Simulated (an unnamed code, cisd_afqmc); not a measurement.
Species: PH₂, charge 0, doublet. PH2 (SMILES [PH2], doublet).
B3LYP-D3(BJ)/def2-TZVP minimum from the unnamed code:
```xyz
3

P      0.0052    -0.0015     0.1165
H     -0.0501     1.0329    -0.8596
H     -0.0274    -1.0099    -0.8876
```
Charge 0, spin multiplicity 2.

Atomisation energy term by term, kcal/mol (programs: unnamed code, cisd_afqmc). UHF or UKS for unpaired electrons; spin-orbit terms are left out. Correlated methods leave the cores frozen. Rows without X2C or -DK are non-relativistic. AFQMC/CISD: phaseless, guided by CISD from CCSD amplitudes; bars are statistical, one sigma. Outlying blocks are dropped, and bars are widened where a walk drifts. Over all cases where full CI ran beside it in this data, AFQMC minus full CI had a median of +0.1 mEh and passed +0.4 mEh in a tenth of the cases. CBS(X,Y): correlation extrapolated as X^-3, Hartree-Fock from the larger set (Q,5: extrapolated as (X+1)exp(-9√X)). A bracket is a step between two methods taken in the basis named. '+ core + X2C': CCSD(T) terms for core correlation (cc-pwCVTZ, 1s frozen past Ne) and scalar relativity (cc-pVTZ-DK). Full CI freezes restricted core orbitals, also for open shells; the composite that ends in it estimates full CI at the basis-set limit. For partners of very few electrons the exact lower level stands in for a higher one.

| term | basis | kcal/mol |
|---|---|---|
| Hartree-Fock | CBS(cc-pV(Q+d)Z,cc-pV(5+d)Z) | 109.01 |
| CCSD correlation | CBS(cc-pV(Q+d)Z,cc-pV(5+d)Z) | 43.84 |
| (T) | CBS(cc-pV(Q+d)Z,cc-pV(5+d)Z) | 1.22 |
| CCSDT(Q) - CCSD(T) | cc-pV(Q+d)Z | 0.15 |
| FCI - CCSDT(Q) | cc-pV(D+d)Z | 0.00 |
| core correlation | cc-pwCVTZ | 0.26 |
| scalar relativity | X2C, cc-pVTZ-DK | -0.28 |
| minus zero-point energy | B3LYP-D3(BJ)/def2-TZVP, harmonic | -8.39 |
| sum: D0 |  | 145.8 |

The step beyond CCSD(T) by other levels: FCI in cc-pV(D+d)Z 0.22; CCSDTQ in cc-pV(D+d)Z 0.21; AFQMC/CISD in cc-pV(D+d)Z 0.15 ± 0.06; CCSDT(Q) in cc-pV(D+d)Z 0.22; AFQMC/CISD in cc-pV(T+d)Z 0.07 ± 0.05; CCSDT(Q) in cc-pV(T+d)Z 0.12; AFQMC/CISD in cc-pV(Q+d)Z 0.07 ± 0.12 kcal/mol.
